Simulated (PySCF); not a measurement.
# One shape, several levels: doublet OH

Aim: a comparison of 6 runs (U-revPBE/aug-cc-pVTZ, U-wB97X/aug-cc-pVTZ, UB2PLYP/aug-cc-pVTZ, UBHLYP/aug-cc-pVTZ, UTPSS/aug-cc-pVTZ, USCS-MP2/aug-cc-pVTZ) of doublet OH. The job is set up through a Python script.

Program for the calculation: PySCF 2.14.0.

3 further runs of the same task are left out: 3 set aside as unsound or not needed.

### 1 The molecule

OH has 2 atoms, charge 0, and is taken as a doublet. SMILES of the parent species: `[OH-]`. The coordinates come from a PBE0-D4/def2-TZVPD relaxation. That shape belongs to the parent species and isn't relaxed for this state.

Bond lengths: O1–H2 0.964 Å.

### 2 A single-point energy at U-revPBE/aug-cc-pVTZ (run 1)

calc.py reads:

```python
from pyscf import gto, dft

system = gto.M(
    atom='''
O      0.778189    -0.249066     0.401567
H     -0.778189     0.249066    -0.401567
''',
    basis='aug-cc-pvtz',
    unit='bohr',
    verbose=3,
    charge=0,
    max_memory=1860,
    spin=1,
)

mf = dft.UKS(system)
mf.xc = 'revpbe'
mf.conv_tol = 1e-10
mf.grids.level = 5
mf.kernel()
if not mf.converged:
    mf = mf.newton().run(mf.mo_coeff, mf.mo_occ)

etot = mf.e_tot
print(f'total energy: {etot:.8f} hartree')
```

Started as:

```sh
$ OMP_NUM_THREADS=1 python calc.py
```

What it wrote:

```text
converged SCF energy = -75.7432306075904  <S^2> = 0.75248345  2S+1 = 2.0024819
total energy: -75.74323061 hartree
```

Run time: 5.7 s. Hardware: 1 thread of Arm Neoverse V1, shared host; peak memory 0.32 GiB.

### 3 The energy at U-wB97X/aug-cc-pVTZ (run 2)

input.py reads:

```python
from pyscf import gto, dft

molecule = gto.Mole()
molecule.atom = [
    ('O', (0.411800, -0.131800, 0.212500)),
    ('H', (-0.411800, 0.131800, -0.212500)),
]
molecule.basis = 'aug-cc-pvtz'
molecule.charge = 0
molecule.max_memory = 1860
molecule.spin = 1
molecule.verbose = 3
molecule.build()

myscf = dft.UKS(molecule)
myscf.xc = 'wb97x'
myscf.grids.level = 5
myscf.conv_tol = 1e-10
myscf.kernel()
if not myscf.converged:
    myscf = myscf.newton().run(myscf.mo_coeff, myscf.mo_occ)

e_tot = myscf.e_tot
print(f'total energy: {e_tot:.8f} hartree')
```

Started as:

```sh
$ OMP_NUM_THREADS=1 python input.py
```

What it wrote:

```text
WARN: HOMO -0.425348458363626 >= LUMO -0.425348458363629

converged SCF energy = -75.7445478806113  <S^2> = 0.75295595  2S+1 = 2.0029538
total energy: -75.74454788 hartree
```

Wall time 6.6 s (1 thread of Arm Neoverse V1, shared host); peak memory 0.32 GiB.

Runs 3 to 5 aren't shown in full; the table further down has their settings and results.

### 4 The energy at USCS-MP2/aug-cc-pVTZ (run 6)

job.py reads:

```python
from pyscf import gto, scf, mp

mol = gto.M(
    atom='''
O      0.778189    -0.249066     0.401567
H     -0.778189     0.249066    -0.401567
''',
    unit='bohr',
    spin=1,
    basis='aug-cc-pvtz',
    charge=0,
    max_memory=1860,
    verbose=3,
)

mf = scf.UHF(mol)
mf.conv_tol = 1e-10
mf.kernel()
if not mf.converged:
    mf = mf.newton().run(mf.mo_coeff, mf.mo_occ)

pt = mp.MP2(mf, frozen=1).run()
e_tot = mf.e_tot + 1.2 * pt.e_corr_os + pt.e_corr_ss / 3
print(f'total energy: {e_tot:.8f} hartree')
```

Started as:

```sh
$ OMP_NUM_THREADS=1 python job.py
```

What it wrote:

```text
converged SCF energy = -75.42182507914  <S^2> = 0.75700094  2S+1 = 2.0069887
E(UMP2) = -75.6263050112378  E_corr = -0.204479932097741
E(SCS-UMP2) = -75.6257569462591  E_corr = -0.203931867119029
total energy: -75.62575695 hartree
```

Run time: 1.5 s. Hardware: 1 thread of Arm Neoverse V1, shared host; peak memory 0.14 GiB.

### 5 Overview of the runs

```
run                 level  frozen core orbitals  integration grid  energy (Eh)  dipole moment (D) of the reference  HOMO energy (eV)  LUMO energy (eV)  wall time
  1  U-revPBE/aug-cc-pVTZ                     –                 5   -75.743231                                1.58             -7.34             -6.28      5.7 s
  2   U-wB97X/aug-cc-pVTZ                     –                 5   -75.744548                                1.66            -11.86             -1.95      6.6 s
  3   UB2PLYP/aug-cc-pVTZ                     1                 5   -75.719201                                1.70            -11.09             -1.96      5.7 s
  4    UBHLYP/aug-cc-pVTZ                     –                 5   -75.735900                                1.70            -11.13             -2.53      5.4 s
  5     UTPSS/aug-cc-pVTZ                     –                 5   -75.772489                                1.60             -7.53             -5.97       11 s
  6  USCS-MP2/aug-cc-pVTZ                     1                 –   -75.625757                                1.76            -13.99              0.81      1.5 s
```

### 6 Outcome

| quantity | value |
| --- | --- |
| run 6: total energy | -75.62576 Eh |
| run 6: dipole moment (Hartree–Fock density) | 1.76 D |
| run 6: HOMO energy (Hartree–Fock orbitals) (highest over α and β) | -13.99 eV |
| run 6: LUMO energy (Hartree–Fock orbitals) (lowest over α and β) | 0.81 eV |
| run 6: correlation energy (1 core orbital frozen) | -203.9 mEh |
| run 6: ⟨S²⟩ of the reference determinant | 0.757 |

What this shows: Over runs 1, 2, 3, 4, 5 the dipole moment (its size) runs from 1.58 D (U-revPBE/aug-cc-pVTZ) to 1.70 D (UBHLYP/aug-cc-pVTZ). Totals of different functionals can't be ranked against each other. All runs together took 36 s, the longest 11 s.
